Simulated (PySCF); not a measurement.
**CCSDT/STO-3G run of OCS (carbonyl sulfide)**

What is the energy change on altering one bond length of OCS (carbonyl sulfide) at CCSDT/STO-3G? The job is set up through a Python script.

The calculation is run with PySCF 2.14.0.

10 further runs of the same task are left out: 10 set aside as unsound or not needed.

## Step 1: Starting point

OCS: 3 atoms, total charge 0, spin state singlet. As SMILES, `O=C=S`. Geometry: relaxed at GFN2-xTB.

Bond lengths: O1–C2 1.154 Å, C2–S3 1.538 Å. Angles: O1–C2–S3 179.7°.

## Step 2: A single-point energy at CCSDT/STO-3G

Input file input.py:

```python
from pyscf import gto, scf, cc

system = gto.M(
    atom='''
O      0.917690     0.682680     0.579560
C      0.092740     0.066300     0.058350
S     -1.010430    -0.748980    -0.637910
''',
    verbose=4,
    max_memory=1860,
    basis='sto-3g',
)

hf = scf.RHF(system)
hf.conv_tol = 1e-10
hf.kernel()
if not hf.converged:
    hf = hf.newton().run(hf.mo_coeff, hf.mo_occ)

mycc = cc.CCSDT(hf, frozen=7)
mycc.kernel()
etot = mycc.e_tot
print('Final energy', etot)
```

Run with:

```console
OMP_NUM_THREADS=1 python input.py
```

The log of the run:

```text
PySCF version 2.14.0

[INPUT] num. atoms = 3
[INPUT] num. electrons = 30
[INPUT] charge = 0
[INPUT] spin (= nelec alpha-beta = 2S) = 0
[INPUT] symmetry False subgroup None
[INPUT] Mole.unit = angstrom
[INPUT] Symbol           X                Y                Z      unit          X                Y                Z       unit  Magmom
[INPUT]  1 O      0.917690000000   0.682680000000   0.579560000000 AA    1.734182767252   1.290078230718   1.095209672753 Bohr   0.0
[INPUT]  2 C      0.092740000000   0.066300000000   0.058350000000 AA    0.175253200792   0.125288842059   0.110265519368 Bohr   0.0
[INPUT]  3 S     -1.010430000000  -0.748980000000  -0.637910000000 AA   -1.909435968044  -1.415367072777  -1.205475192121 Bohr   0.0

nuclear repulsion = 80.187879661178
number of shells = 11
number of NR pGTOs = 57
number of NR cGTOs = 19
basis = sto-3g
ecp = {}

******** <class 'pyscf.scf.hf.RHF'> ********
method = RHF
initial guess = minao
damping factor = 0
level_shift factor = 0
DIIS = <class 'pyscf.scf.diis.CDIIS'>
diis_start_cycle = 1
diis_space = 8
diis_damp = 0
SCF conv_tol = 1e-10
SCF conv_tol_grad = None
SCF max_cycles = 50
direct_scf = True
direct_scf_tol = 1e-13
Set gradient conv threshold to 1e-05
Initial guess from minao.
init E= -504.832728121216
  HOMO = -0.288487108861988  LUMO = 0.175595882002817  gap/eV = 12.62834
cycle= 1 E= -504.270758299418  delta_E= 0.562  |g|= 0.669  |ddm|= 2.82
  HOMO = -0.27176596537894  LUMO = 0.220117061183365  gap/eV = 13.38482
cycle= 2 E= -504.350861360109  delta_E= -0.0801  |g|= 0.443  |ddm|= 1.27
  HOMO = -0.279136554979249  LUMO = 0.278837856404698  gap/eV = 15.18326
cycle= 3 E= -504.402013656289  delta_E= -0.0512  |g|= 0.0337  |ddm|= 0.486
  HOMO = -0.282675891352412  LUMO = 0.289902642224127  gap/eV = 15.58066
cycle= 4 E= -504.402478153737  delta_E= -0.000464  |g|= 0.0214  |ddm|= 0.0845
  HOMO = -0.280521229363741  LUMO = 0.288097112080706  gap/eV = 15.47289
cycle= 5 E= -504.402640238453  delta_E= -0.000162  |g|= 0.00329  |ddm|= 0.0349
  HOMO = -0.28039832349331  LUMO = 0.287485465470843  gap/eV = 15.45290
cycle= 6 E= -504.402647424851  delta_E= -7.19e-06  |g|= 0.000815  |ddm|= 0.0108
  HOMO = -0.280357753156265  LUMO = 0.287632804594699  gap/eV = 15.45581
cycle= 7 E= -504.402647777498  delta_E= -3.53e-07  |g|= 5.6e-05  |ddm|= 0.00272
  HOMO = -0.280352842795127  LUMO = 0.287634141474271  gap/eV = 15.45571
cycle= 8 E= -504.402647779023  delta_E= -1.52e-09  |g|= 9.12e-06  |ddm|= 0.000166
  HOMO = -0.280352842428455  LUMO = 0.287633749987146  gap/eV = 15.45570
cycle= 9 E= -504.40264777907  delta_E= -4.66e-11  |g|= 1.41e-06  |ddm|= 2.83e-05
  HOMO = -0.280352904438612  LUMO = 0.287633518497697  gap/eV = 15.45570
Extra cycle  E= -504.402647779071  delta_E= -1.36e-12  |g|= 5.05e-07  |ddm|= 2.48e-06
converged SCF energy = -504.402647779071

******** <class 'pyscf.cc.rccsdt.RCCSDT'> ********
RCCSDT nocc = 8, nmo = 12
Allocating only the i<=j<=k part of the T3 amplitude in memory
frozen orbitals 7
max_cycle = 50
conv_tol = 1e-07
conv_tol_normt = 1e-06
diis with the T3 amplitude
diis_space = 6
diis_start_cycle = 0
diis_start_energy_diff = 1e+09
einsum_backend: numpy
_make_eris_incore_RCCSDT
blksize  8    blksize_oovv  4    blksize_oooo  4    blksize_vvvv  1

WARN: A large `blksize` is being used, which may cause large memory consumption
      for storing contraction intermediates. If memory is sufficient, consider using
      `pyscf.cc.rccsdt_highm.RCCSDT` instead.

Approximate memory usage estimate
    T3 memory                60.0 KB
    R3 memory                60.0 KB
    Symmetrized T3 memory    36.0 KB
    ERIs memory               162 KB
    T1-ERIs memory            162 KB
    Intermediates memory      162 KB
    Block workspace          96.0 KB
    T3 einsum buffer         96.0 KB
Total estimated memory        834 KB
Init t2, MP2 energy = -504.581585264759  E_corr(MP2) -0.178937485688
Init E_corr(RCCSDT) = -0.178937485687932
cycle =  1  E_corr(RCCSDT) = -0.160021612931  dE =  1.891587275705e-02  norm(d tamps) = 1.00425558e-01
cycle =  2  E_corr(RCCSDT) = -0.196698032459  dE = -3.667641952792e-02  norm(d tamps) = 8.35810164e-02
cycle =  3  E_corr(RCCSDT) = -0.186537585126  dE =  1.016044733317e-02  norm(d tamps) = 5.00618114e-02
cycle =  4  E_corr(RCCSDT) = -0.189759942889  dE = -3.222357763251e-03  norm(d tamps) = 9.61377980e-03
cycle =  5  E_corr(RCCSDT) = -0.190838008955  dE = -1.078066066200e-03  norm(d tamps) = 4.60910219e-03
cycle =  6  E_corr(RCCSDT) = -0.190690736828  dE =  1.472721273782e-04  norm(d tamps) = 7.51630751e-04
cycle =  7  E_corr(RCCSDT) = -0.190680222310  dE =  1.051451728704e-05  norm(d tamps) = 2.61786417e-04
cycle =  8  E_corr(RCCSDT) = -0.190690265045  dE = -1.004273428415e-05  norm(d tamps) = 8.56319067e-05
cycle =  9  E_corr(RCCSDT) = -0.190692851125  dE = -2.586080109224e-06  norm(d tamps) = 3.26215849e-05
cycle = 10  E_corr(RCCSDT) = -0.190693836638  dE = -9.855131382908e-07  norm(d tamps) = 1.08680129e-05
cycle = 11  E_corr(RCCSDT) = -0.190693887064  dE = -5.042580630832e-08  norm(d tamps) = 4.12108352e-06
cycle = 12  E_corr(RCCSDT) = -0.190693905932  dE = -1.886837905363e-08  norm(d tamps) = 1.61235878e-06
cycle = 13  E_corr(RCCSDT) = -0.190693951625  dE = -4.569313269420e-08  norm(d tamps) = 6.68088926e-07
RCCSDT converged
E(RCCSDT) = -504.5933417306965   E_corr = -0.1906939516252731
E_corr(same-spin) = -0.0452376392496376
E_corr(oppo-spin) = -0.145456312375636
Final energy -504.59334173069647
```

It took 1 s on 1 thread of Arm Neoverse V1, shared host; peak memory 0.1 GiB.

## Step 3: The distorted shape, same level

Input file job.py:

```python
from pyscf import gto, cc

system = gto.M(
    atom='O 1.138331 0.845741 0.718817; C 0.313381 0.229361 0.197607; S -1.010430 -0.748980 -0.637910',
    verbose=3,
    basis='sto-3g',
    max_memory=1860,
)

mf = system.RHF()
mf.conv_tol = 1e-10
mf.kernel()
if not mf.converged:
    mf = mf.newton().run(mf.mo_coeff, mf.mo_occ)

mycc = cc.CCSDT(mf, frozen=7)
mycc.kernel()
e_tot = mycc.e_tot
print('E = %.10f Eh' % e_tot)
```

Run with:

```console
OMP_NUM_THREADS=1 python job.py
```

The log of the run:

```text
converged SCF energy = -504.353719335003
_make_eris_incore_RCCSDT

WARN: A large `blksize` is being used, which may cause large memory consumption
      for storing contraction intermediates. If memory is sufficient, consider using
      `pyscf.cc.rccsdt_highm.RCCSDT` instead.

RCCSDT converged
E(RCCSDT) = -504.5500198735612   E_corr = -0.1963005385585258
E_corr(same-spin) = -0.0459209974264009
E_corr(oppo-spin) = -0.150379541132125
E = -504.5500198736 Eh
```

Run time: 1.2 s. Hardware: 1 thread of Arm Neoverse V1, shared host; peak memory 0.12 GiB.

## Step 4: What came out

Level: CCSDT/STO-3G, 7 core orbitals frozen.

| quantity | value |
| --- | --- |
| first shape: total energy | -504.59334 Eh |
| first shape: dipole moment (Hartree–Fock density) | 0.17 D |
| first shape: HOMO energy (Hartree–Fock orbitals) | -7.63 eV |
| first shape: LUMO energy (Hartree–Fock orbitals) | 7.83 eV |
| first shape: HOMO–LUMO gap (Hartree–Fock orbitals) | 15.46 eV |
| first shape: correlation energy (7 core orbitals frozen) | -190.7 mEh |
| first shape: T1 diagnostic | 0.019 |
| distorted shape: total energy | -504.55002 Eh |
| distorted shape: dipole moment (Hartree–Fock density) | 1.06 D |
| distorted shape: HOMO energy (Hartree–Fock orbitals) | -6.27 eV |
| distorted shape: LUMO energy (Hartree–Fock orbitals) | 6.78 eV |
| distorted shape: HOMO–LUMO gap (Hartree–Fock orbitals) | 13.05 eV |
| distorted shape: correlation energy (7 core orbitals frozen) | -196.3 mEh |
| distorted shape: T1 diagnostic | 0.036 |
| energy change with the C2–S3 bond stretched from 1.538 to 1.846 Å | 1.179 eV |

With the C2–S3 bond stretched from 1.538 to 1.846 Å the energy rises by 1.18 eV (27 kcal/mol). The first shape isn't relaxed at this level, so the change isn't measured from a minimum. The minimal basis adds a large error of its own. Mulliken charges (first shape) of the mean-field density run from -0.20 on O1 to +0.11 on C2; they depend strongly on the basis. The T1 diagnostic (distorted shape) of 0.036 is above the customary mark for such species, so a single reference may not serve. Mulliken charges (distorted shape) of the mean-field density run from -0.16 on O1 to +0.21 on C2; they depend strongly on the basis.
